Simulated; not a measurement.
C$_{4}$H$_{6}$, singlet in STO-3G: errors against RCCSDTQ

Geometry: MP2(full)/6-31G*, from the G2/97 set.

```xyz
10

C     0.0000   -0.6728    0.7860
C     0.0000    0.6728    0.7860
C     0.0000   -0.7820   -0.7219
C     0.0000    0.7820   -0.7219
H     0.0000   -1.4224    1.5725
H     0.0000    1.4224    1.5725
H    -0.8893   -1.2392   -1.1679
H     0.8893   -1.2392   -1.1679
H     0.8893    1.2392   -1.1679
H    -0.8893    1.2392   -1.1679
```

Basis STO-3G. Only valence electrons are correlated (noble-gas cores frozen), which leaves 22 electrons in 22 orbitals. Prefix R: restricted or restricted open-shell reference; prefix U: unrestricted. Active spaces: frontier = (8e, 8o) about the gap.

Full CI isn't at hand for all of this; RCCSDTQ serves as the reference, and is uncertain by about the last step of the cluster series. The frozen core follows each run's orbitals, which can shift R against U totals by a few meV.

Unrestricted rows (U) aren't spin-pure: their determinants' ⟨S²⟩ exceeds S(S+1) by up to 0.32, so they mix in states of higher spin.

```
UHF ⟨S²⟩                          : 0.321
T1 diagnostic (RCCSD)             : 0.0015
largest doubles amplitude (RCCSD) : 0.202
```

Task: From what is known of these methods and the diagnostics, rank them by the size of their error in total energy against RCCSDTQ in STO-3G, smallest first (an estimate: the text doesn't fix the numbers).
A. RCCSD(T)
B. CISDTQ
C. RMP2
D. MRCISD+Q (frontier space)
E. RCCSDT

Result: D (0.7 kJ/mol), E (2.2 kJ/mol), A (3.3 kJ/mol), B (7.5 kJ/mol), C (174.3 kJ/mol).

All errors are against RCCSDTQ in STO-3G. Within each family the higher level lies nearer, as is usual though not guaranteed.

Atomization energy (electronic, same basis, no zero-point term; atoms at the same level, unrestricted beside the R rows where the molecule is a closed shell, with restricted open-shell steps beyond CCSDT(Q)) at RCCSDTQ: 4349.5 kJ/mol. Errors of other levels:

| level | error (kJ/mol) |
| --- | --- |
| RHF | -554.9 |
| UHF | -541.6 |
| RMP2 | -65.2 |
| CISD | -97.4 |
| RCCSD | -9.7 |
| RCCSD(T) | -3.3 |
| BCCD(T) | -3.3 |
| RCCSDT | -2.2 |
| CISDTQ | -7.5 |
| RCCSDT(Q) | -0.2 |

This basis is far from its limit, so the value isn't to be set against a measured one. Truncated CI isn't size-consistent, which counts against it in atomization.

Cost: 55 timed runs behind this took 0.03 s to 2.8 min of wall time each (median 0.46 s), on 1 to 2 threads of various AMD EPYC, Arm Neoverse and Intel Xeon processors, plus one NVIDIA H100 GPU for 3 of the runs. Among them: CCSD(T)/6-31G (2 runs), 0.15 s each on one thread; BCCD(T)/6-31G, 0.21 s on one thread; BCCD(T)/STO-3G (2 runs), 0.19 to 0.42 s each on one thread; CCSD(T)/STO-3G (4 runs), 0.06 to 1.2 s each on one thread; CCSDT(Q)/6-31G* (2 runs), 0.97 s each on one thread; CCSDTQ/STO-3G (2 runs, 10 atoms), 29 s to 2.8 min each on one NVIDIA H100 GPU, with 2 threads. The times give a sense of scale, and aren't a controlled comparison. The hosts and some GPUs were shared, and the program was a development build.
